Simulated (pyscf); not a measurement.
Thermochemistry of product channels of `[GaH2][PH][GaH2]` + `[H]` [doublet] on the doublet surface, in kJ/mol, from ωB97M-D3(BJ)/def2-TZVP energies (ideal gas, 1 atm, RRHO with modes under 100 cm⁻¹ raised to 100, one conformer, R ln 2 for chiral ones without a mode under 150 cm⁻¹). Single points on ωB97X-D3(BJ)/def2-SVP structures (PySCF, gas phase).

```tsv
products	ΔE	ΔH(298 K)	ΔG(298 K)	ΔG(900 K)
`[GaH2][P][GaH2]` [doublet] + `[H][H]`	-85.8	-81.3	-89.3	-104.7
`[GaH][PH][GaH2]` [doublet] + `[H][H]`	-110.6	-103.3	-108.7	-118.1
```

These are energies of the channels, which say nothing of barriers. Elements up to Kr have no core potential and no relativistic terms here.
